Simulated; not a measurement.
Spinel ZnGa₂O₄, treated with r²SCAN (plane waves, PAW).

Run with plane-wave cutoff 560 eV, 8×8×8 k mesh, Fermi–Dirac smearing 0.01 eV, scalar-relativistic PAW data made under PBE.

Cell (relaxed at this level):

```cif
data_Ga4O8Zn2
_chemical_formula_sum 'Zn2 Ga4 O8'
_space_group_name_H-M_alt 'P 1'
_space_group_IT_number 1
_cell_length_a 5.88867
_cell_length_b 5.88867
_cell_length_c 5.88867
_cell_angle_alpha 60.000
_cell_angle_beta 60.000
_cell_angle_gamma 60.000
loop_
_space_group_symop_operation_xyz
  'x, y, z'
loop_
_atom_site_label
_atom_site_type_symbol
_atom_site_fract_x
_atom_site_fract_y
_atom_site_fract_z
_atom_site_occupancy
Zn1 Zn 0.00000 0.00000 0.00000 1
Zn2 Zn 0.25000 0.25000 0.25000 1
Ga1 Ga 0.62500 0.12500 0.62500 1
Ga2 Ga 0.12500 0.62500 0.62500 1
Ga3 Ga 0.62500 0.62500 0.12500 1
Ga4 Ga 0.62500 0.62500 0.62500 1
O1 O 0.38660 0.84021 0.38660 1
O2 O 0.40979 0.86340 0.86340 1
O3 O 0.38660 0.38660 0.84021 1
O4 O 0.86340 0.40979 0.86340 1
O5 O 0.38660 0.38660 0.38660 1
O6 O 0.86340 0.86340 0.86340 1
O7 O 0.84021 0.38660 0.38660 1
O8 O 0.86340 0.86340 0.40979 1
```

### Question
Give the computed bulk modulus, band gap, smallest direct gap on the k points sampled and pressure derivative B′ of the bulk modulus.

### Answer

bulk modulus: 198 GPa
band gap: 3.24 eV (indirect)
smallest direct gap on the k points sampled: 3.42 eV
pressure derivative B′ of the bulk modulus: 4.5

Note: the bulk modulus comes from volumes at which shape and atoms were relaxed.

Spin–orbit coupling is not included.

The computed numbers hold no vibrational or temperature effects.
